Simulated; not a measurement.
The input, for the program:

```yaml
crystal:
  periodic: [false, false, false]
  atoms:
    - {symbol: Mo, position_ang: [0.000000, 0.000000, 0.000000]}
    - {symbol: S, position_ang: [0.000000, 0.000000, 2.024800]}
basis:
  gaussian: {orbitals: def2-SVP}
total_charge: 1
magnetization: {spin_polarized: false, initial_magnetization: 1}
correlation: {method: full_ci, electrons: outside_noble_gas}
output: {forces: true}
```

```sh
$ dft run in.yaml --threads 1 --pin off --events-out ev --progress --plain --max-ram 2393MiB
```

(1) What does the program do with this input?

## Answers

(1) Refused. The input was made wrong on purpose (a method name that the input doesn't accept), so the run isn't a sound calculation of what was asked.
```
Error: YAML parse error: error: line 10 column 23: unknown variant `full_ci`, expected one of mp2, rpa, ccsd, ccsd_t, bccd, bccd_t, ccsdt, ccsdt_q, ccsdt_q_b, ccsdtq, fci, sc_nevpt2, fic_nevpt4_sd, fic_mrcisd_q, fic_mrcisd_q_relaxed
  --> <input>:10:23
   |
 8 | total_charge: 1
 9 | magnetization: {spin_polarized: false, initial_magnetization: 1}
10 | correlation: {method: full_ci, electrons: outside_noble_gas}
   |                       ^ unknown variant `full_ci`, expected one of mp2, rpa, ccsd, ccsd_t, bccd, bccd_t, ccsdt, ccsdt_q, ccsdt_q_b, ccsdtq, fci, sc_nevpt2, fic_nevpt4_sd, fic_mrcisd_q, fic_mrcisd_q_relaxed
11 | output: {forces: true}
   |
```

The CCSD(T)/def2-SVP run behind this (2 atoms in its input) lasted 0.06 s of wall time on one thread of AMD EPYC. The host was shared, so the time is rough. The program was a development build.
